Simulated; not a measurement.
C5H12S can be A, `CCC(C)(C)S`, or B, `CCCCSC`.

Program: an electronic-structure code. Geometries: PBE0-D4/def2-TZVP. ΔE: electronic, gas phase. CBS: MP2 limit from def2 TZ/QZ plus the TZ coupled-cluster correction, frozen cores. DFT in def2-TZVPP. B3LYP here is the variant with VWN-RPA as its local correlation; programs differ in this. One conformer a species, not always the lowest.

(1) Which isomer does CCSD(T)/CBS put lower? Give the gap. (Estimate.)

(2) Give E(B) − E(A) in kcal/mol with HF/def2-TZVPP, B3LYP, ωB97M-V, PBE-D4, MP2/def2-TZVPP, r2SCAN-D4, B3LYP-D4. (Best estimate.)

Largest T1 diagnostic: 0.009.

Results:

(1) The calculation gave: A, by 4.8 kcal/mol.

(2) The calculation gave: HF/def2-TZVPP 0.5, B3LYP 0.6, ωB97M-V 4.1, PBE-D4 2.6, MP2/def2-TZVPP 6.1, r2SCAN-D4 3.6, B3LYP-D4 2.8. None reverses the order clearly.

The D4 term adds +2.2 kcal/mol with B3LYP and +1.2 kcal/mol with PBE0; it sums over pairs of atoms, weighted by their polarisabilities, and B3LYP, whose exchange is more repulsive, gets the larger term. From BLYP to BHLYP (50 % exact exchange), in def2-TZVPP and without D4, E(B) − E(A) moves by +1.7 kcal/mol.

Wall-clock times of runs on species here (18 atoms): PBE0-D4/def2-TZVPP single point (2 runs), 2.9 to 3 s each; PBE0-D4/def2-TZVP relaxation (2 runs), 8 to 18 s each. They ran on one NVIDIA H100 GPU, with 2 threads of AMD EPYC 7R13. The hosts and some GPUs were shared, so the times are rough. The program was a development build.
